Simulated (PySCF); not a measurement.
Homolysis of single bonds, series allyl-X. Isolated molecules, 0 K electronic values unless said otherwise. One relaxed conformer stands for each flexible species; it need not be the lowest. Strings in code marks are SMILES.

Level of theory: B3LYP-D3(BJ)/def2-TZVP // PBE0-D4/def2-TZVP in PySCF. B3LYP has the VWN-RPA correlation part, as in Gaussian. 

```csv
species,highest occupied spin orbital (eV)
whole molecule (`C(C=C)N`),–
whole molecule (`C=CCC#N`),–
radical fragment (`C(#N)[CH2]`),-7.44
radical fragment (`[CH2]C=O`),-7.35
whole molecule (`C=CC[SiH3]` (C–C–C–Si torsion 106°)),–
radical fragment (`C#C[CH2]`),-6.03
radical fragment (`[BH2]`),-5.88
radical fragment (`[C-]#[N+]`),___
```

### Question
Some entries are withheld; supply them.

### Answer

- radical fragment (`[C-]#[N+]`), highest occupied spin orbital (eV): -10.58
